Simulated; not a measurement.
Molecule: PH3, net charge 0, triplet state. 
Geometry from a B3LYP-D3(BJ)/def2-TZVP optimisation:
```xyz
4

P     -0.0702     0.0069     0.0178
H      0.0448     1.5445     0.0807
H      1.2917    -0.1273    -0.3269
H     -0.2829    -1.5211    -0.0205
```
Charge 0, spin multiplicity 3.

Problem. Give the harmonic wavenumbers at B3LYP-D3(BJ)/def2-TZVP (finite differences of forces, unscaled).

Solution. 868, 906, 1157, 1264, 1727, 2431 cm⁻¹. Zero-point energy 11.9 kcal/mol.

Problem. From these and the geometry, give the ideal-gas thermochemistry at 298.15 K and 1 atm (rigid rotor, harmonic oscillator).

Solution. Point group C2v, rotational symmetry number 2. Rotational constants 257.7, 105.4, 74.79 GHz. S(trans) 36.50, S(rot) 14.35, S(vib) 0.38, S(elec, spin only) 2.18, S 53.4 cal/(mol K). H(298) - H(0) 2.46 kcal/mol; G - E(el) -1.5 kcal/mol.
